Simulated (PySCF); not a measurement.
Here is a job for PySCF.
```python
from pyscf import gto, scf, dft

mol = gto.Mole()
mol.atom = '''
    C     0.731499   -0.113797   -0.005015
    C    -0.630670    0.141989   -0.000229
    H     1.474290    0.674387   -0.103893
    H     1.120563   -1.124509    0.090922
    H    -1.111799   -0.367680    0.866341
    H    -0.939722    1.181053   -0.100949
    H    -1.148307   -0.532400   -0.720954
'''
mol.basis = 'def2-svp'
mol.charge = 1
mol.spin = 2
mol.verbose = 4
mol.build()

mf = dft.ROKS(mol)
mf.xc = 'camb3lyp'
mf.kernel()
```

### Question
What total energy does CAMB3LYP/def2-SVP (PySCF) give?

### Answer
-78.5626 Eh

### Question
What number of basis functions does CAMB3LYP/def2-SVP give?

### Answer
53

### Question
Predict the Mulliken (on the basis functions themselves) charges in atom order from CAMB3LYP/def2-SVP.

### Answer
C1 -0.09, C2 -0.03, H3 0.27, H4 0.26, H5 0.18, H6 0.24, H7 0.18

These values belong to the triplet ethyl cation at the fixed geometry given. This is an excited state: the cation's ground state is a singlet.
